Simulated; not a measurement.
Nudged elastic band run: BClFH3

Input:

```yaml
crystal:
  periodic: [false, false, false]
  atoms:
    - { symbol: B, position_ang: [0.076183, 0.108497, -0.620278] }
    - { symbol: Cl, position_ang: [0.946234, -1.38911, -0.111167] }
    - { symbol: H, position_ang: [0.754964, 1.08902, -0.762092] }
    - { symbol: H, position_ang: [-0.975963, -0.056996, -1.175149] }
    - { symbol: H, position_ang: [-0.195089, -0.253621, 1.521116] }
    - { symbol: F, position_ang: [-0.60633, 0.50211, 1.14767] }
magnetization:
  spin_polarized: true
basis:
  gaussian: { orbitals: def2-SVP }
hamiltonian:
  xc: pbe0
  dispersion: d4
neb:
  order_check: false
  images: 5
  f_tol: 0.03
  max_iterations: 60
  initial_path: linear
  final_atoms:
    - { symbol: B, position_ang: [-0.30842631, 0.67264239, -0.57479193] }
    - { symbol: Cl, position_ang: [0.96382804, -1.65509549, 0.55212841] }
    - { symbol: H, position_ang: [0.74414096, 1.17275237, -0.89333194] }
    - { symbol: H, position_ang: [-1.00456862, 0.01529132, -1.31152456] }
    - { symbol: H, position_ang: [0.39284349, -1.1676982, 1.59866472] }
    - { symbol: F, position_ang: [-0.78781855, 0.96200762, 0.62895529] }
```

Command:

```bash
$ dft run input.yaml --threads 2 --pin off --max-ram 3072MiB --backend cpu --events-out ev --progress --plain --runs-dir out
```

Output, in part (warnings, iteration lines, the closing report on the highest movable image, with atoms numbered from 0):

```
NEB end point (image 0): max|allowed force component| = 1.147e-2 eV/Å (the criterion of neb.relax_end_points is 1.000e-2)
NEB end point (image 6): max|allowed force component| = 8.410e-3 eV/Å (the criterion of neb.relax_end_points is 1.000e-2)
NEB iter   1: max|band force component| = 4.182e0 eV/Å  barrier→ = 2.0313 eV  barrier← = 2.4836 eV  Δτ_max = 0.2000 Å  (185 SCF iters)
NEB iter   2: max|band force component| = 3.208e0 eV/Å  barrier→ = 0.8166 eV  barrier← = 1.2690 eV  Δτ_max = 0.2000 Å  (149 SCF iters)
NEB iter   3: max|band force component| = 4.625e0 eV/Å  barrier→ = 0.5500 eV  barrier← = 1.0024 eV  Δτ_max = 0.0999 Å  (153 SCF iters)
NEB iter   4: max|band force component| = 1.004e0 eV/Å  barrier→ = 0.3657 eV  barrier← = 0.8181 eV  Δτ_max = 0.1563 Å  (140 SCF iters)
NEB iter   5: max|band force component| = 3.233e-1 eV/Å  barrier→ = 0.2979 eV  barrier← = 0.7503 eV  CI = image 2  Δτ_max = 0.0271 Å  (146 SCF iters)
NEB iter   6: max|band force component| = 1.841e-1 eV/Å  barrier→ = 0.2939 eV  barrier← = 0.7463 eV  CI = image 2  Δτ_max = 0.0263 Å  (147 SCF iters)
NEB iter   7: max|band force component| = 1.066e-1 eV/Å  barrier→ = 0.2915 eV  barrier← = 0.7439 eV  CI = image 2  Δτ_max = 0.0055 Å  (133 SCF iters)
NEB iter   8: max|band force component| = 2.769e-2 eV/Å  barrier→ = 0.2910 eV  barrier← = 0.7434 eV  CI = image 2  Δτ_max = 0.0000 Å  (247 SCF iters)
Total energy: -15950.53956141 eV, -586.1715172178 hartree
Atom 0 at    -0.089228     0.294576    -0.443397 Å, force     0.003978     0.003507    -0.026332 eV/Å
Atom 1 at     0.861490    -1.373204     0.199617 Å, force    -0.007963     0.008707     0.009200 eV/Å
Atom 2 at     0.740324     1.108387    -0.745128 Å, force     0.001726     0.000192     0.009764 eV/Å
Atom 3 at    -0.993611    -0.039563    -1.158888 Å, force    -0.003870    -0.003523     0.008432 eV/Å
Atom 4 at     0.052963    -0.496407     1.155293 Å, force     0.005559    -0.006734    -0.004643 eV/Å
Atom 5 at    -0.571939     0.506112     0.992603 Å, force     0.000570    -0.002148     0.003579 eV/Å
Dipole moment:     0.009820    -0.076044     0.169827 e Å
```

The forces met the threshold. Another band between the same ends (5 images) ends at a top of the same energy, where a vibrational analysis finds 1 clearly imaginary mode. The orbitals stay closed-shell, which can raise the energy where a bond breaks towards radicals; this wasn't checked here.

Final band (atoms are numbered from 1 in the order of the input):

```tsv
image	path coordinate (Å)	energy (kJ/mol)	B1–Cl2 (Å)	H5–F6 (Å)	B1–F6 (Å)
0	0.00	0.0	1.81	0.94	1.94
1	0.35	7.5	1.87	0.98	1.72
2	0.70	28.1	2.02	1.19	1.53
3	1.04	-2.4	2.24	1.55	1.41
4	1.37	-32.1	2.53	1.90	1.35
5	1.70	-42.0	2.76	2.24	1.33
6	2.03	-43.6	2.88	2.62	1.33
```

Time of the run: 40 s on 2 threads of Intel(R) Xeon(R) Platinum 8488C (Sapphire Rapids) (shared host), peak memory 0.16 GiB.
